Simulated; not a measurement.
Reaction (hydrogen abstraction from a C–H bond): `CCCF` + Cl• → `[CH2]CCF`• + HCl

Computed with an electronic-structure code on PBE0-D4/def2-TZVP structures; ΔE is electronic, products minus reactants. CBS: MP2 limit from def2 TZ/QZ plus the TZ coupled-cluster correction, frozen cores. This one scheme is used for every species, atoms too. Functionals use def2-TZVPP. B3LYP here is the variant with VWN-RPA as its local correlation; programs differ in this. No spin–orbit coupling; open shells (•) take unrestricted orbitals. Spin–orbit coupling would lower the free atoms: a little for Cl. Each species was taken in one conformer, which may not be the lowest.

`CCCF`:

Cartesian coordinates in Å:
```
C 1.064 0.557 0.464
C 0.262 -0.454 -0.336
C -1.228 -0.282 -0.183
F -1.623 0.958 -0.664
H 0.819 1.576 0.159
H 2.137 0.412 0.322
H 0.854 0.469 1.534
H 0.514 -0.387 -1.399
H 0.508 -1.474 -0.020
H -1.529 -0.334 0.869
H -1.778 -1.041 -0.747
```

`[CH2]CCF`•:

```xyz
10

C     0.087   -1.067    0.905
C    -0.555    0.069    0.206
C     0.371    0.800   -0.739
F     0.809   -0.057   -1.735
H    -0.297   -1.423    1.851
H     0.847   -1.653    0.405
H    -0.951    0.796    0.925
H    -1.426   -0.275   -0.377
H    -0.141    1.636   -1.225
H     1.256    1.174   -0.216
```

HCl:

```xyz
2

Cl   -0.313   -0.215   -0.515
H     0.313    0.215    0.515
```

Problem. Is it downhill or uphill in electronic energy at CCSD(T)/CBS, and by how much? (Best estimate.)

Solution. Computed: Uphill: ΔE = +9.9 kJ/mol.

Problem. What do these levels give: r2SCAN-D4, B3LYP-D4, PBE, B3LYP, r2SCANh, LC-ωPBE, HF/def2-SVP, CCSD(T)/def2-SVP, HF/def2-TZVPP, MP2/def2-TZVPP, CCSD(T)/def2-TZVPP, MP2/def2-QZVPP? (An estimate is asked.)

Solution. The program gave: r2SCAN-D4 -8.8, B3LYP-D4 9.9, PBE -3.1, B3LYP 8.8, r2SCANh -6.3, LC-ωPBE 7.9, HF/def2-SVP 35.8, CCSD(T)/def2-SVP 33.7, HF/def2-TZVPP 26.6, MP2/def2-TZVPP 12.5, CCSD(T)/def2-TZVPP 15.7, MP2/def2-QZVPP 9.0 kJ/mol.

Problem. What do rigid-rotor, harmonic-oscillator terms from PBE0-D4/def2-TZVP frequencies (298.15 K, 1 bar) make of the CCSD(T)/CBS value? (Best estimate.)

Solution. The calculation gave: ΔZPE = -21.5 kJ/mol, ΔH = -8.3 kJ/mol, ΔS = 29 J/(mol·K), ΔG = -16.9 kJ/mol. Open shells count their whole term as degenerate.

Largest T1 diagnostic among the species: 0.011.

At CCSD(T), def2-SVP lies +23.9 kJ/mol from the extrapolated value and def2-TZVPP +5.8 kJ/mol. In def2-TZVPP, CCSD(T) changes the Hartree–Fock value by −10.9 kJ/mol (the triples alone add −1.9 kJ/mol) and MP2 changes it by −14.0 kJ/mol.

Wall-clock times of runs on species here (2 to 11 atoms): CCSD(T)/def2-QZVPP single point, 0.95 s on 2 threads; CCSD(T)/def2-SVP single point (3 runs), 0.1 to 7.5 s each on 2 to 4 threads; B3LYP-D4/def2-TZVPP single point (3 runs), 0.25 to 3.3 s each on 2 to 4 threads; r2SCAN-D4/def2-TZVPP single point (3 runs), 0.6 to 5.5 s each on 2 to 4 threads; MP2/def2-QZVPP single point (2 runs), 13 to 17 s each on 4 threads; PBE0-D4/def2-TZVP vibrational analysis (3 runs), 1.5 to 91 s each on 2 to 4 threads. They ran on Arm Neoverse V2 or Intel Xeon Platinum 8175M (where recorded). Some hosts were shared, so the times are rough. The program was a development build.
